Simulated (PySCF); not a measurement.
Ligands exchanged one at a time, Al F-SiH3. All species are isolated molecules in the gas phase. Strings in code marks are SMILES.

The HOMO–LUMO gap from two functionals at the same geometries (PBE0-D4/def2-TZVP), both in PySCF: PBE-D3(BJ)/def2-TZVP and PBE0-D4/def2-TZVP. 

```tsv
species	PBE0-D4/def2-TZVP (eV)
0 of 3 F replaced by SiH3 (`[F][Al]([F])[F]`)	10.23
1 of 3 F replaced by SiH3 (`[F][Al]([F])[SiH3]`)	7.21
2 of 3 F replaced by SiH3 (`[Al]([F])([SiH3])[SiH3]`)	5.22
3 of 3 F replaced by SiH3	4.66
```

Problem. What does PBE-D3(BJ)/def2-TZVP give for each?

Solution. 
- 0 of 3 F replaced by SiH3 (`[F][Al]([F])[F]`): 7.24
- 1 of 3 F replaced by SiH3 (`[F][Al]([F])[SiH3]`): 5.28
- 2 of 3 F replaced by SiH3 (`[Al]([F])([SiH3])[SiH3]`): 3.46
- 3 of 3 F replaced by SiH3: 2.94
Over these rows, which are the whole series, with no instability flagged (it was tested for open shells, ions and some series alone), PBE minus PBE0-D4: mean -2.10 eV, from -2.99 eV to -1.72 eV.
